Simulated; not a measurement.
Reaction (formal loss of a carbene): `N=CCCl` → `[CH2]` (triplet) + `N=CCl`

Program: an electronic-structure code. Geometries: PBE0-D4/def2-TZVP. ΔE: electronic, gas phase. CCSD(T)/CBS adds triple-zeta CCSD(T) − MP2 to the extrapolated MP2 energy (def2 sets, frozen cores). This one scheme is used for every species. DFT in def2-TZVPP. Triplets are unrestricted, without spin–orbit coupling. Each species was taken in one conformer, which may not be the lowest.

```tsv
species	r2SCAN0-D4 energy (Eh)
`N=CCCl`	-593.48620
`[CH2]` (triplet)	-39.14535
`N=CCl`	-554.18756
```

Work out ΔE.

ΔE = (-39.14535) + (-554.18756) − (-593.48620) = 0.15329 Eh = +96.2 kcal/mol. CCSD(T)/CBS gives +103.5 kcal/mol.

Largest T1 diagnostic among the species: 0.012.

Leaving LDA and LC-ωPBE aside and taking each functional with its dispersion term where it has one, the values, not all of them listed here, spread over 9.4 kcal/mol, from r2SCAN0-D4 to ωB97X-V. LDA lies +17.8 kcal/mol from PBE without D4. In def2-TZVPP, CCSD(T) changes the Hartree–Fock value by +31.6 kcal/mol (the triples alone add +2.4 kcal/mol) and MP2 changes it by +34.2 kcal/mol. The D4 term adds +2.4 kcal/mol with B3LYP and +1.3 kcal/mol with PBE0; it sums over pairs of atoms, weighted by their polarisabilities, and B3LYP, whose exchange is more repulsive, gets the larger term.

B3LYP here is the variant with VWN-RPA as its local correlation; programs differ in this.

Wall times of runs on species here (3 to 8 atoms): LC-wPBE/def2-TZVPP single point (3 runs), 0.55 to 2.4 s each; r2SCAN0-D4/def2-TZVPP single point (3 runs), 0.81 to 4.5 s each; CCSD(T)/def2-TZVPP single point (3 runs), 1 to 54 s each; PBE0-D4/def2-TZVP vibrational analysis (3 runs), 1.9 to 96 s each. They ran on 2 threads of AMD EPYC 7R13 or Arm Neoverse V1. The hosts were shared, and the program was a development build.
